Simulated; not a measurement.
**CHNSi (triplet): trial inputs and their diagnosis at a displaced geometry (v1)**

2 inputs are run for CHNSi (triplet) as typed; the log has to tell whether the result can be used and what must change.

Computed with an electronic-structure code, Gaussian basis. Level: the settings change from run to run.

20 further runs of the same task are left out: 6 that didn't finish, 14 set aside as unsound or not needed.

**1. The geometry**

The geometry is a PBE0/def2-TZVP stationary point (not a proven minimum) with its atoms shifted at random (size 0.040 Å).

4 atoms, charge 0, spin multiplicity 3.

Atoms are counted from 1 here; the program's logs count them from 0.

Bond lengths: C1–N2 1.221 Å, C1–Si3 2.020 Å, N2–H4 1.002 Å. Angles: N2–C1–Si3 78.0°, C1–N2–H4 135.5°.

**2. Attempt 1**

The input, in.yaml:

```yaml
crystal:
  periodic: [false, false, false]
  atoms:
    - {symbol: C, position_ang: [-0.022789, -0.802370, 0.810852]}
    - {symbol: N, position_ang: [-0.023622, 0.375608, 1.133561]}
    - {symbol: Si, position_ang: [0.024342, 0.124250, -0.983783]}
    - {symbol: H, position_ang: [-0.078435, 0.879408, 1.997827]}
basis:
  gaussian: {orbitals: cc-pVDZ}
magnetization: {spin_polarized: false, initial_magnetization: 2}
hamiltonian: {xc: pbe}
correlation: {method: sc_nevpt2, electrons: outside_noble_gas, active_space: {window: {electrons: 4, orbitals: 4}}}
scf: {lower_state_search: off}
```

The run is started by

```bash
$ dft run in.yaml --threads 1 --pin off --events-out ev --progress --plain --max-ram 2393MiB
```

The log of the run:

```text
Error: invalid value for `correlation.active_space`: it starts from restricted Hartree–Fock orbitals; set hamiltonian.xc: hf without magnetization.spin_polarized
```

It took 0.07 s on 1 thread of Intel Xeon at 2.50GHz, shared host.

Diagnosis: The run was refused. An active space is asked on a functional's orbitals. Cure: start from Hartree-Fock.

**3. Attempt 2**

The input, in.yaml:

```yaml
crystal:
  periodic: [false, false, false]
  atoms:
    - {symbol: C, position_ang: [-0.022789, -0.802370, 0.810852]}
    - {symbol: N, position_ang: [-0.023622, 0.375608, 1.133561]}
    - {symbol: Si, position_ang: [0.024342, 0.124250, -0.983783]}
    - {symbol: H, position_ang: [-0.078435, 0.879408, 1.997827]}
basis:
  gaussian: {orbitals: cc-pVDZ, point_charges: [{charge: 0.50, position_ang: [2.787, -0.730, -0.193]}]}
magnetization: {spin_polarized: false, initial_magnetization: 2}
correlation: {method: fic_mrcisd_q, electrons: valence, active_space: {window: {electrons: 4, orbitals: 4}, states: [{multiplicity: 3, weights: [1, 1]}], root: 5}}
scf: {lower_state_search: full}
```

Launched as before.

The log of the run:

```text
Error: the active space averages no state 5, counted from zero
```

Wall time 0.04 s (1 thread of Intel Xeon at 2.50GHz, shared host).

**Diagnosis.** The run was refused. The root asked for lies beyond the states averaged. To mend it, average more states or name a lower root.

**4. Summary**

```tsv
attempt	level	ended	cause	time
1	NEVPT2(4,4)/cc-pVDZ	refused	an active space is asked on a functional's orbitals	0.07 s
2	MRCISD+Q(4,4)/cc-pVDZ	refused	the root asked for lies beyond the states averaged	0.04 s
```

2 refused.
